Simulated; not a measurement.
Two isomers of C5H8O: A = `C=CC1(C)CO1`, B = `CC1=CCCO1`.

Program: an electronic-structure code. Geometries: PBE0-D4/def2-TZVP. ΔE: electronic, gas phase. CBS: MP2 limit from def2 TZ/QZ plus the TZ coupled-cluster correction, frozen cores. Functionals use def2-TZVPP. B3LYP here is the variant with VWN-RPA as its local correlation; programs differ in this. Each species was taken in one conformer, which may not be the lowest.

(1) Which is lower in electronic energy at CCSD(T)/CBS, and by how much? (Estimate.)

(2) Give E(B) − E(A) in kJ/mol with r2SCAN-D4, PBE-D4, PBE0-D4, B3LYP, CCSD/def2-TZVPP, CCSD(T)/def2-TZVPP, HF/def2-TZVPP. (Best estimate.)

Largest T1 diagnostic: 0.012.

Results:

(1) The program gave: B, by 106.3 kJ/mol.

(2) Computed: r2SCAN-D4 -109.9, PBE-D4 -107.8, PBE0-D4 -115.2, B3LYP -107.9, CCSD/def2-TZVPP -107.4, CCSD(T)/def2-TZVPP -106.0, HF/def2-TZVPP -113.6. None reverses the order clearly.

From PBE to PBE0 (25 % exact exchange), in def2-TZVPP and without D4, E(B) − E(A) moves by −7.5 kJ/mol. In def2-TZVPP, CCSD(T) changes the Hartree–Fock value by +7.6 kJ/mol (the triples alone add +1.4 kJ/mol) and MP2 changes it by +7.2 kJ/mol.

Wall times of runs on species here (14 atoms): PBE-D4/def2-TZVPP single point (2 runs), 2.6 to 3.3 s each; CCSD(T)/def2-TZVPP single point (2 runs), 7.9 to 16 min each. They ran on 4 threads of Arm Neoverse V1 or Intel Xeon Platinum 8375C. The hosts were shared, and the program was a development build.
